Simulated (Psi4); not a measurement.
**CCl2 (dichloromethylene) at MP2/cc-pVDZ-F12 (density fitting, density fitting for correlation)**

Aim: the vertical electron affinity of CCl2 (dichloromethylene) at MP2/cc-pVDZ-F12 (density fitting, density fitting for correlation), from 2 runs. 

The calculation is run with Psi4 1.11.

3 further runs of the same task are left out: 3 set aside as unsound or not needed.

## Step 1: The molecule

The species is CCl2 (3 atoms), meant as a singlet with charge 0. As SMILES, `Cl[C]Cl`. Geometry: relaxed at PBE0-D4/def2-TZVP.

Bond lengths: Cl1–C2 1.708 Å, C2–Cl3 1.708 Å. Angles: Cl1–C2–Cl3 109.5°.

## Step 2: A single-point energy at MP2/cc-pVDZ-F12 (density fitting, density fitting for correlation)

The input, ccl2.inp:

```
memory 1600 MB

molecule {
  0 1
  Cl
  C 1 1.707941
  Cl 2 1.707972 1 109.48262
}

set {
  basis cc-pVDZ-F12
  reference rhf
  freeze_core true
  mp2_type df
}

energy('mp2')
print_variables()
```

On the command line:

```console
psi4 ccl2.inp ccl2.out -n 1
```

ccl2.out, cut to the lines that bear on the results:

```text
[...]
  Running in cs symmetry.
[...]
  Nuclear repulsion =  118.034058019564640
[...]
  Multiplicity = 1
[...]
  Nalpha       = 20
  Nbeta        = 20
[...]
    Number of basis functions: 108
[...]
   @DF-RHF iter   1:  -956.77319248354468   -2.97086e-01   3.02112e-03 DIIS/ADIIS
[...]
   @DF-RHF iter  12:  -956.80353158917103   -4.77485e-12   4.83903e-09 DIIS
[...]
    Orbital Energies [Eh]
    ---------------------
    Doubly Occupied:
       1Ap  -104.883722     2Ap  -104.883716     3Ap   -11.410720
       4Ap   -10.610003     5Ap   -10.609989     6Ap    -8.077227
       7Ap    -8.077221     1App   -8.074701     2App   -8.074694
       8Ap    -8.073979     9Ap    -8.073972    10Ap    -1.233508
      11Ap    -1.132235    12Ap    -0.809959    13Ap    -0.622418
      14Ap    -0.586275     3App   -0.558460     4App   -0.486853
      15Ap    -0.470378    16Ap    -0.400601
[...]
  @DF-RHF Final Energy:  -956.80353158917103
   => Energetics <=
    Nuclear Repulsion Energy =            118.0340580195646396
    One-Electron Energy =               -1555.3739179958811292
    Two-Electron Energy =                 480.5363283871456019
    Total Energy =                       -956.8035315891709160
[...]
 Multipole Moments:
 ------------------------------------------------------------------------------------
     Multipole            Electronic (a.u.)      Nuclear  (a.u.)        Total (a.u.)
 ------------------------------------------------------------------------------------
 L = 1.  Multiply by 2.5417464519 to convert [e a0] to [Debye]
 Dipole X            :          0.5372104           -0.2158728            0.3213375
 Dipole Y            :          0.3798692           -0.1526088            0.2272605
 Dipole Z            :          0.0000000            0.0000000            0.0000000
 Magnitude           :                                                    0.3935799
[...]
```

Run time: 2.6 s. Hardware: 1 thread of Intel Xeon Platinum 8488C (Sapphire Rapids), shared host; peak memory 0.3 GiB.

## Step 3: The doublet anion

The input, job.in:

```
memory 1600 MB

molecule {
  -1 2
  Cl     1.236700    -0.329300     0.644300
  C     -0.231600    -0.585100    -0.189800
  Cl    -1.005100     0.914500    -0.454500
}

set reference uhf
set freeze_core true
set mp2_type df

e_tot, wfn = energy("mp2/cc-pVDZ-F12", return_wfn=True)
```

On the command line:

```console
psi4 -i job.in -o job.out -n 1
```

job.out, cut to the lines that bear on the results:

```text
[...]
  Running in cs symmetry.
[...]
  Nuclear repulsion =  118.034069031944654
[...]
  Multiplicity = 2
[...]
  Nalpha       = 21
  Nbeta        = 20
[...]
    Number of basis functions: 108
[...]
   @DF-UHF iter   1:  -956.77208470846938   -2.95976e-01   3.80984e-03 DIIS/ADIIS
[...]
   @DF-UHF iter  16:  -956.83712276978781   -3.18323e-12   4.22586e-09 DIIS
[...]
   @S^2 Observed:                7.715977617E-01
[...]
    Orbital Energies [Eh]
    ---------------------
    Alpha Occupied:
       1Ap  -104.628502     2Ap  -104.628498     3Ap   -11.068137
       4Ap   -10.355783     5Ap   -10.355773     6Ap    -7.822390
       7Ap    -7.822386     1App   -7.821937     2App   -7.821933
       8Ap    -7.820543     9Ap    -7.820538    10Ap    -0.982335
      11Ap    -0.883582    12Ap    -0.581528    13Ap    -0.368134
       3App   -0.359518    14Ap    -0.335231     4App   -0.266702
      15Ap    -0.230638    16Ap    -0.141691     5App   -0.097426
    Alpha Virtual:
      17Ap     0.198760    18Ap     0.202722    19Ap     0.242843
       6App    0.246906    20Ap     0.270579    21Ap     0.270973
[...]
  @DF-UHF Final Energy:  -956.83712276978781
   => Energetics <=
    Nuclear Repulsion Energy =            118.0340690319446537
    One-Electron Energy =               -1565.6725057375667802
    Two-Electron Energy =                 490.8013139358342869
    Total Energy =                       -956.8371227697878112
  UHF NO Occupations:
  HONO-2 :    4App 1.9980386
  HONO-1 :   16 Ap 1.9929885
[...]
 Multipole Moments:
 ------------------------------------------------------------------------------------
     Multipole            Electronic (a.u.)      Nuclear  (a.u.)        Total (a.u.)
 ------------------------------------------------------------------------------------
 L = 1.  Multiply by 2.5417464519 to convert [e a0] to [Debye]
 Dipole X            :          0.5143804           -0.1183992            0.3959812
 Dipole Y            :          1.0267609           -0.2363729            0.7903880
 Dipole Z            :          0.0000000            0.0000000            0.0000000
 Magnitude           :                                                    0.8840330
[...]
```

Run time: 2.9 s. Hardware: 1 thread of Intel Xeon Platinum 8488C (Sapphire Rapids), shared host; peak memory 0.3 GiB.

## Step 4: Results

Level: MP2/cc-pVDZ-F12 (density fitting, density fitting for correlation), 11 core orbitals frozen.

| quantity | value |
| --- | --- |
| singlet CCl2: total energy | -957.25307 Eh |
| singlet CCl2: HOMO energy (Hartree–Fock orbitals) | -10.90 eV |
| singlet CCl2: LUMO energy (Hartree–Fock orbitals) | 0.72 eV |
| singlet CCl2: HOMO–LUMO gap (Hartree–Fock orbitals) | 11.62 eV |
| singlet CCl2: correlation energy (11 core orbitals frozen) | -449.5 mEh |
| doublet anion: total energy | -957.29330 Eh |
| doublet anion: HOMO energy (Hartree–Fock orbitals) (highest over α and β) | -2.65 eV |
| doublet anion: LUMO energy (Hartree–Fock orbitals) (lowest over α and β) | 5.41 eV |
| doublet anion: correlation energy (11 core orbitals frozen) | -456.2 mEh |
| doublet anion: ⟨S²⟩ of the reference determinant | 0.772 |
| vertical electron affinity (to the doublet anion) | 1.095 eV |

At fixed nuclei the extra electron is bound by 1.09 eV (106 kJ/mol). 
